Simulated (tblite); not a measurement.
Nitroaniline, C6H6N2O2.
SMILES: `Nc1ccc([N+](=O)[O-])cc1`

Computed geometry: GFN2-xTB, gas phase.

Take the most abundant isotopes and a rigid rotor. 

Question: Give the principal moments of inertia and the rotational constants in GHz.

Answer: Ia = 127.16, Ib = 602.35, Ic = 729.38 u·Å²; 505379 MHz·u·Å²/I gives 3974, 839.0 and 692.9 MHz, that is A = 3.9743, B = 0.8390, C = 0.6929 GHz.

Question: Classify the top.

Answer: A near-prolate asymmetric top: κ = (2 × 839.0 − 3974 − 692.9)/(3974 − 692.9) = -0.91.

Question: What does the inertial defect say?

Answer: Not planar: Δ = Ic − Ia − Ib = -0.13 u·Å². For a rigid frame Δ = −2 Σ m c², so Σ m c² = 0.07 u·Å² lies off the ab plane: 0.02 from hydrogen and 0.04 from heavier atoms. The atom farthest from that plane is 0.10 Å away.

Question: Give the other two planar moments, Paa and Pbb, and the rms extents of the mass along the axes.

Answer: Paa = Σ m a² = (Ib + Ic − Ia)/2 = 602.29 and Pbb = Σ m b² = (Ia + Ic − Ib)/2 = 127.10 u·Å². With the mass M = 138.04 u, the rms extents √(P/M) along a, b and c are 2.09, 0.96, 0.02 Å.

Its GFN2-xTB frequencies are all real (lowest 59 cm⁻¹). These are rigid-rotor constants of the computed structure; measured ground-state constants (B0) also hold zero-point vibration.

Shape of the structure used: `[NH2:1][c:2]1[cH:3][cH:4][c:5]([N+:6](=[O:7])[O-:8])[cH:9][cH:10]1`: C4–C5–N6–O7 -178°, H–N1–C2–C3 -172°, H–N1–C2–C3 -10°.

Run time: the GFN2-xTB harmonic vibrations run behind this (16 atoms in its input) took 0.56 s of wall time on one thread of Arm Neoverse V1, with a peak memory of 0.18 GiB. The host was shared with other jobs.
